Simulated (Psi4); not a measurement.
# CH3NO (formaldoxime): M06-L/def2-TZVP

Aim: the energy change on altering one bond length of CH3NO (formaldoxime) at M06-L/def2-TZVP, from 2 runs. 

The results are computed with Psi4 1.11.

2 further runs of the same task are left out: 2 set aside as unsound or not needed. Runs told in other sessions of the task aren't counted.

### 1 Starting point

CH3NO has 6 atoms, charge 0, and is taken as a singlet. SMILES: `C=NO`. The shape is that of a PBE0-D4/def2-TZVP optimisation. This is one conformer, not always the lowest.

Bond lengths: C1–N2 1.263 Å, N2–O3 1.378 Å, C1–H4 1.083 Å, C1–H5 1.089 Å, O3–H6 0.961 Å. Angles: C1–N2–O3 112.0°, N2–C1–H4 116.5°, N2–C1–H5 122.7°, N2–O3–H6 103.2°, H4–C1–H5 120.7°.

### 2 Energy and forces at M06-L/def2-TZVP

job.dat reads:

```
memory 2.2 GB

molecule m {
  0 1
  C     -0.641460     0.275060    -0.529500
  N     -0.060370    -0.588400     0.185960
  O      1.092090    -0.094130     0.757850
  H     -1.557810    -0.036720    -1.015390
  H     -0.256650     1.285210    -0.662960
  H      1.424190    -0.841030     1.264030
  symmetry c1
}

set globals {
  basis                def2-TZVP
  puream               true
  e_convergence        1e-09
  d_convergence        1e-08
  scf_type             pk
  dft_radial_points    99
  dft_spherical_points 590
}

E, wfn = gradient("m06-l", return_wfn=True)
oeprop(wfn, "QUADRUPOLE", "MAYER_INDICES", "DIPOLE")
print_variables()
```

Launch:

```bash
psi4 job.dat job.out -n 1
```

job.out:

```text
[...]
  Running in c1 symmetry.
[...]
  Nuclear repulsion =   71.337756124117377
[...]
  Multiplicity = 1
[...]
  Nalpha       = 12
  Nbeta        = 12
[...]
    Number of basis functions: 111
[...]
   @RKS iter   1:  -169.64508595744357   -3.09172e-01   6.15541e-03 ADIIS/DIIS
[...]
   @RKS iter  12:  -169.85548990109208   -5.00222e-12   5.28236e-09 DIIS
[...]
    Orbital Energies [Eh]
    ---------------------
    Doubly Occupied:
       1A    -19.012287     2A    -14.228969     3A    -10.075313
       4A     -1.067127     5A     -0.828630     6A     -0.578054
       7A     -0.498097     8A     -0.432802     9A     -0.385583
      10A     -0.384034    11A     -0.247760    12A     -0.241878
[...]
  @RKS Final Energy:  -169.85548990109208
   => Energetics <=
    Nuclear Repulsion Energy =             71.3377561241173765
    One-Electron Energy =                -372.1181104627749505
    Two-Electron Energy =                 152.9161255478461499
    DFT Exchange-Correlation Energy =     -21.9912611102806643
    Empirical Dispersion Energy =           0.0000000000000000
    VV10 Nonlocal Energy =                  0.0000000000000000
    Total Energy =                       -169.8554899010920849
[...]
  -Total Gradient:
     Atom            X                  Y                   Z
    ------   -----------------  -----------------  -----------------
       1        0.001850076042    -0.003535517322     0.002580647858
       2        0.004498923110     0.007423838131     0.000121871817
       3       -0.006353796514    -0.004592098668    -0.002435552058
       4       -0.001175884404    -0.000825841021    -0.000459559784
       5        0.001377892894    -0.000118470979     0.000955331953
       6       -0.000195487290     0.001634243712    -0.000756300394
[...]
 Multipole Moments:
 ------------------------------------------------------------------------------------
     Multipole            Electronic (a.u.)      Nuclear  (a.u.)        Total (a.u.)
 ------------------------------------------------------------------------------------
 L = 1.  Multiply by 2.5417464519 to convert [e a0] to [Debye]
 Dipole X            :          0.9188338           -0.8937618            0.0250720
 Dipole Y            :         -0.7249027            0.7604033            0.0355006
 Dipole Z            :          0.8854769           -0.8825308            0.0029461
 Magnitude           :                                                    0.0435612
 L = 2.  Multiply by 1.3450342976 to convert [e a0^2] to [Debye ang]
 Quadrupole XX       :        -68.6075362           56.6869605          -11.9205757
 Quadrupole XY       :          7.5426357           -9.4023606           -1.8597249
[...]
```

Wall time 36 s (1 thread of Intel Xeon 6975P-C (Granite Rapids), shared host); peak memory 0.93 GiB.

### 3 The distorted shape: a single-point energy at M06-L/def2-TZVP

ch3no.xyz reads:

```xyz
6
CH3NO
C     -0.183261     0.430958    -0.286543
N      0.397829    -0.432502     0.428917
O      1.550289     0.061768     1.000807
H     -1.557810    -0.036720    -1.015390
H      0.201549     1.441108    -0.420003
H      1.882389    -0.685132     1.506987
```

ch3no.py reads:

```python
import psi4

psi4.set_memory('2200 MB')
psi4.set_num_threads(1)
psi4.core.set_output_file('run.log', False)

with open('ch3no.xyz') as f:
    atoms = ''.join(f.readlines()[2:])
m = psi4.geometry('0 1\n' + atoms + 'symmetry c1\nno_reorient\nno_com')

psi4.set_options({
    'basis': 'def2-TZVP',
    'puream': True,
    'e_convergence': 1e-09,
    'd_convergence': 1e-08,
    'scf_type': 'pk',
    'dft_radial_points': 99,
    'dft_spherical_points': 590,
})

result = psi4.energy("m06-l", molecule=m)
print(f'm06-l energy: {result:.10f} Eh')
```

Launch:

```bash
python ch3no.py
```

run.log:

```text
[...]
  Running in c1 symmetry.
[...]
  Nuclear repulsion =   69.752149697331930
[...]
  Multiplicity = 1
[...]
  Nalpha       = 12
  Nbeta        = 12
[...]
    Number of basis functions: 111
[...]
   @RKS iter   1:  -169.51247015117363   -2.92726e-01   6.55136e-03 ADIIS/DIIS
[...]
   @RKS iter  12:  -169.77565031246539   -1.96962e-11   8.85916e-09 DIIS
[...]
    Orbital Energies [Eh]
    ---------------------
    Doubly Occupied:
       1A    -19.018724     2A    -14.233068     3A    -10.113030
       4A     -1.072739     5A     -0.830191     6A     -0.557490
       7A     -0.503870     8A     -0.429359     9A     -0.388273
      10A     -0.332786    11A     -0.249435    12A     -0.245052
[...]
  @RKS Final Energy:  -169.77565031246539
   => Energetics <=
    Nuclear Repulsion Energy =             69.7521496973319302
    One-Electron Energy =                -368.8964833092638287
    Two-Electron Energy =                 151.2188459229392947
    DFT Exchange-Correlation Energy =     -21.8501626234728157
    Empirical Dispersion Energy =           0.0000000000000000
    VV10 Nonlocal Energy =                  0.0000000000000000
    Total Energy =                       -169.7756503124653875
[...]
 Multipole Moments:
 ------------------------------------------------------------------------------------
     Multipole            Electronic (a.u.)      Nuclear  (a.u.)        Total (a.u.)
 ------------------------------------------------------------------------------------
 L = 1.  Multiply by 2.5417464519 to convert [e a0] to [Debye]
 Dipole X            :        -27.4835086           27.6158472            0.1323386
 Dipole Y            :         -1.4115447            1.4581769            0.0466323
 Dipole Z            :        -17.6205642           17.6901250            0.0695608
 Magnitude           :                                                    0.1566102
[...]
```

The script printed:

```text
m06-l energy: -169.7756503125 Eh
```

Run time: 27 s. Hardware: 1 thread of Intel Xeon 6975P-C (Granite Rapids), shared host; peak memory 0.9 GiB.

### 4 Outcome

Level: M06-L/def2-TZVP.

| quantity | value |
| --- | --- |
| first shape: total energy | -169.85549 Eh |
| first shape: dipole moment | 0.11 D |
| first shape: HOMO energy | -6.58 eV |
| first shape: LUMO energy | -0.99 eV |
| first shape: HOMO–LUMO gap | 5.59 eV |
| first shape: largest force on an atom | 0.446 eV/Å |
| distorted shape: total energy | -169.77565 Eh |
| distorted shape: dipole moment | 0.40 D |
| distorted shape: HOMO energy | -6.67 eV |
| distorted shape: LUMO energy | -1.46 eV |
| distorted shape: HOMO–LUMO gap | 5.21 eV |
| energy change with the C1–H4 bond stretched from 1.083 to 1.625 Å | 2.173 eV |

With the C1–H4 bond stretched from 1.083 to 1.625 Å the energy rises by 2.17 eV (210 kJ/mol). The first shape isn't relaxed at this level, so the change isn't measured from a minimum. The largest force (first shape) is 0.45 eV/Å: the shape isn't a stationary point for this species at this level. With no_com the log's rotational constants are taken about the origin, not the centre of mass, so they aren't the molecule's.
